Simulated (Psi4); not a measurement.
# HF/3-21G (sweep point 2) run of CH3NO (formaldoxime)

What is the vertical singlet–triplet gap of CH3NO (formaldoxime) at HF/3-21G (sweep point 2)? 

Program for the calculation: Psi4 1.11.

## Step 1: The structure to begin with

CH3NO: 6 atoms, total charge 0, spin state singlet. As SMILES, `C=NO`. The shape is that of a PBE0-D4/def2-TZVP optimisation. This is one conformer, not always the lowest.

Bond lengths: C1–N2 1.263 Å, N2–O3 1.378 Å, C1–H4 1.083 Å, C1–H5 1.089 Å, O3–H6 0.961 Å. Angles: C1–N2–O3 112.0°, N2–C1–H4 116.5°, N2–C1–H5 122.7°, N2–O3–H6 103.2°, H4–C1–H5 120.7°.

## Step 2: A single-point energy at HF/3-21G (sweep point 2)

Contents of calc.py:

```python
import psi4

psi4.set_memory('1600 MB')
psi4.set_num_threads(1)
psi4.set_output_file('ch3no.out', False)

mol = psi4.geometry("""
0 1
C     -1.21218372     0.51978807    -1.00060998
N     -0.11408277    -1.11191485     0.35141347
O      2.06375100    -0.17787992     1.43212894
H     -2.94383425    -0.06939074    -1.91880901
H     -0.48499821     2.42869491    -1.25281283
H      2.69132905    -1.58931636     2.38867051
units bohr
symmetry c1
""")

psi4.set_options({
    'reference': 'rhf',
    'puream': True,
    'scf_type': 'pk',
})

E = psi4.energy("scf/3-21G", molecule=mol)
print(f'total energy {E:.8f} hartree = {E * 27.211386:.5f} eV')
```

Started as:

```
$ python calc.py
```

ch3no.out:

```text
[...]
  Running in c1 symmetry.
[...]
  Nuclear repulsion =   71.337756230480039
[...]
  Multiplicity = 1
[...]
  Nalpha       = 12
  Nbeta        = 12
[...]
    Number of basis functions: 33
[...]
   @RHF iter   1:  -167.85618678765627   -7.26124e-01   7.57781e-03 DIIS/ADIIS
[...]
   @RHF iter   9:  -167.89394071237072   -6.44238e-09   4.50958e-07 DIIS
[...]
    Orbital Energies [Eh]
    ---------------------
    Doubly Occupied:
       1A    -20.492566     2A    -15.558394     3A    -11.215070
       4A     -1.442781     5A     -1.164741     6A     -0.817643
       7A     -0.718462     8A     -0.644996     9A     -0.594404
      10A     -0.584348    11A     -0.431324    12A     -0.396584
[...]
  @RHF Final Energy:  -167.89394071237072
   => Energetics <=
    Nuclear Repulsion Energy =             71.3377562304800392
    One-Electron Energy =                -370.3407683215988300
    Two-Electron Energy =                 131.1090713787480411
    Total Energy =                       -167.8939407123707213
[...]
 Multipole Moments:
 ------------------------------------------------------------------------------------
     Multipole            Electronic (a.u.)      Nuclear  (a.u.)        Total (a.u.)
 ------------------------------------------------------------------------------------
 L = 1.  Multiply by 2.5417464519 to convert [e a0] to [Debye]
 Dipole X            :          0.7801520           -0.8937618           -0.1136098
 Dipole Y            :         -0.7446449            0.7604033            0.0157583
 Dipole Z            :          0.8014046           -0.8825308           -0.0811262
 Magnitude           :                                                    0.1404883
[...]
```

On the terminal:

```text
total energy -167.89394071 hartree = -4568.62683 eV
```

Run time: 2.6 s. Hardware: 1 thread of Intel Xeon at 2.70GHz, shared host; peak memory 0.18 GiB.

## Step 3: The triplet at the same level

Contents of job.py:

```python
import psi4

psi4.set_memory(1600000000)
psi4.set_num_threads(1)
psi4.set_output_file('output.dat', False)

geom = psi4.geometry("""
0 3
C     -1.21218372     0.51978807    -1.00060998
N     -0.11408277    -1.11191485     0.35141347
O      2.06375100    -0.17787992     1.43212894
H     -2.94383425    -0.06939074    -1.91880901
H     -0.48499821     2.42869491    -1.25281283
H      2.69132905    -1.58931636     2.38867051
units au
symmetry c1
""")

options = {'basis': '3-21G', 'reference': 'uhf', 'puream': True, 'scf_type': 'pk', 'maxiter': 100}
psi4.set_options(options)

result = psi4.energy("hf")
print('E =', round(result, 9))
```

Started as:

```
$ python job.py
```

output.dat:

```text
[...]
  Running in c1 symmetry.
[...]
  Nuclear repulsion =   71.337756230480039
[...]
  Multiplicity = 3
[...]
  Nalpha       = 13
  Nbeta        = 11
[...]
    Number of basis functions: 33
[...]
   @UHF iter   1:  -167.65982065992037   -5.29758e-01   9.57830e-03 DIIS/ADIIS
[...]
   @UHF iter  11:  -167.73904498775246   -1.12721e-08   7.52037e-07 DIIS
[...]
   @S^2 Observed:                2.012920695E+00
[...]
    Orbital Energies [Eh]
    ---------------------
    Alpha Occupied:
       1A    -20.530671     2A    -15.585781     3A    -11.160100
       4A     -1.479993     5A     -1.196199     6A     -0.859920
       7A     -0.763564     8A     -0.675334     9A     -0.668997
      10A     -0.584727    11A     -0.513319    12A     -0.487960
      13A     -0.245374
    Alpha Virtual:
      14A      0.242940    15A      0.310222    16A      0.345536
      17A      0.439975    18A      0.515992    19A      0.965006
      20A      1.040587    21A      1.079812    22A      1.152711
      23A      1.267075    24A      1.318270    25A      1.366189
[...]
  @UHF Final Energy:  -167.73904498775246
   => Energetics <=
    Nuclear Repulsion Energy =             71.3377562304800392
    One-Electron Energy =                -370.0982771814171315
    Two-Electron Energy =                 131.0214759631846562
    Total Energy =                       -167.7390449877524645
  UHF NO Occupations:
  HONO-2 :   11  A 1.9978671
  HONO-1 :   12  A 1.0000000
[...]
 Multipole Moments:
 ------------------------------------------------------------------------------------
     Multipole            Electronic (a.u.)      Nuclear  (a.u.)        Total (a.u.)
 ------------------------------------------------------------------------------------
 L = 1.  Multiply by 2.5417464519 to convert [e a0] to [Debye]
 Dipole X            :          1.1210733           -0.8937618            0.2273116
 Dipole Y            :         -1.3701220            0.7604033           -0.6097187
 Dipole Z            :          1.2668495           -0.8825308            0.3843186
 Magnitude           :                                                    0.7557303
[...]
```

The script printed:

```text
E = -167.739044988
```

Wall time 2.6 s (1 thread of Intel Xeon at 2.70GHz, shared host); peak memory 0.18 GiB.

## Step 4: Summary of results

Level: HF/3-21G (sweep point 2).

```
                                        quantity          value
                           singlet: total energy  -167.89394 Eh
                          singlet: dipole moment         0.36 D
                            singlet: HOMO energy      -10.79 eV
                            singlet: LUMO energy        4.72 eV
                          singlet: HOMO–LUMO gap       15.51 eV
                           triplet: total energy  -167.73904 Eh
                          triplet: dipole moment         1.92 D
     triplet: HOMO energy (highest over α and β)       -6.68 eV
      triplet: LUMO energy (lowest over α and β)        1.33 eV
                                   triplet: ⟨S²⟩          2.013
vertical energy of the triplet above the singlet       4.215 eV
```

At this shape the triplet lies 4.21 eV (407 kJ/mol) above the singlet.
